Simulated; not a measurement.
How the surface energy of the (110) face (lowest termination tried) of rock-salt NaF moves with the method

No measured value is used here.

### Question
Put these levels in order of the surface energy of the (110) face (lowest termination tried) that they give for rock-salt NaF, smallest first: PBE, PBEsol, r²SCAN.

### Answer
PBE (0.61 J/m²), PBEsol (0.65 J/m²), r²SCAN (0.75 J/m²)

Computed faces are unreconstructed. Each level is taken at its own relaxed cell. The program's density-functional and Hartree–Fock values are scalar-relativistic unless marked +SOC, with PAW data made under PBE.
